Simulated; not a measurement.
Job for the program: R-B2PLYP/def2-TZVPPD on C2H6O (a complex). Files ending in .json are basis or fitting sets from the Basis Set Exchange.

Input:
```yaml
crystal:
  periodic: [false, false, false]
  atoms:
    - {symbol: O, position_ang: [0.13675347, 0.07344211, -0.50661807]}
    - {symbol: H, position_ang: [-0.67679926, 0.52212721, -0.75763626]}
    - {symbol: H, position_ang: [0.11647602, 0.04017528, 0.45891257]}
    - {symbol: C, position_ang: [-0.31493955, -0.58443855, 2.81457201]}
    - {symbol: C, position_ang: [0.31338685, 0.58295074, 2.86477569]}
    - {symbol: H, position_ang: [-1.39442967, -0.65328000, 2.87638722]}
    - {symbol: H, position_ang: [0.22484403, -1.51824693, 2.71351758]}
    - {symbol: H, position_ang: [1.39300471, 0.65215899, 2.80695520]}
    - {symbol: H, position_ang: [-0.22673489, 1.51626397, 2.96956049]}
basis:
  gaussian:
    orbitals: def2-TZVPPD.json
hamiltonian:
  xc: {name: B2PLYP}
magnetization: {spin_polarized: false}
correlation: {electrons: outside_noble_gas}
scf: {lower_state_search: off}
```

The log:

```
WARN dft: RAYON_NUM_THREADS=1 ignored (pool sized by the plan → 1); use --threads N
Functional definition: B2PLYP
these checks for a lower state are left out or cut short: stability, starts, cluster_reference, orbital_swaps, neighbouring_geometries, increment
integrals: 0.39 GiB planned
1230 factors; integrals over basis functions are off by at most 1.1e-3 eV
mean field: 0.89 GiB planned
mean field evaluation 1: about -4205.5913 eV, gradient 5.6e1 eV
mean field evaluation 2: about -4205.5926 eV, gradient 5.6e1 eV
mean field evaluation 4: about -4211.3102 eV, gradient 5.9e0 eV
mean field evaluation 8: about -4211.3741 eV, gradient 1.0e-1 eV
mean field evaluation 16: about -4211.3741 eV, gradient 2.1e-5 eV
mean field -4211.37412041 eV, -154.7651443530 hartree, gradient 3.2e-6 eV, S^2 0.000000; 0 other end points of the search recorded, 0 dependent functions left out
3 core orbitals not correlated
reference -4211.37428410 eV, -154.7651503686 hartree; 10, 10 occupied and 203, 203 virtual orbitals, 1230 factors
second order -19.75341631 eV of doubles, -0.00000000 eV of singles
Total energy: -4216.70770650 eV, -154.9611500269 hartree
Checks for a lower state left out: stability, starts, cluster_reference, orbital_swaps, neighbouring_geometries, increment
```

The run converged.

Cost: roughly 4 core-seconds.
